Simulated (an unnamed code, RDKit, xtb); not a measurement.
System: acetic acid, C2H4O2, charge 0, multiplicity 1. SMILES: C(=O)(O)C

Atoms: C1, O2, O3, H4, C5, H6, H7, H8. Bonds: C1-O2, C1-O3, C1-C5, O3-H4, C5-H6, C5-H7, C5-H8.

Optimised bond lengths (Å) and angles (degrees) at several levels: GFN-FF with xtb; MMFF94 with RDKit; UFF with RDKit; GFN1-xTB with xtb; GFN2-xTB with xtb; B3LYP-D3(BJ)/def2-TZVP with the unnamed code.

```tsv
coordinate	GFN-FF	MMFF94	UFF	GFN1-xTB	GFN2-xTB	B3LYP-D3(BJ)/def2-TZVP
C1-O2	1.210	1.219	1.260	1.199	1.200	1.203
C1-O3	1.348	1.346	1.391	1.339	1.341	1.356
C1-C5	1.490	1.493	1.491	1.504	1.501	1.501
O3-H4	0.975	0.980	1.013	0.971	0.970	0.970
C5-H6	1.089	1.094	1.110	1.087	1.085	1.086
C5-H7	1.089	1.093	1.110	1.089	1.087	1.091
O2-C1-O3	122.6	121.0	120.1	122.6	122.4	122.4
O2-C1-C5	120.4	126.6	120.0	125.4	126.0	126.1
O3-C1-C5	117.0	112.4	119.9	112.0	111.6	111.5
C1-O3-H4	107.3	104.1	120.8	109.0	110.4	106.9
C1-C5-H6	110.1	109.3	110.1	109.9	109.9	109.6
```
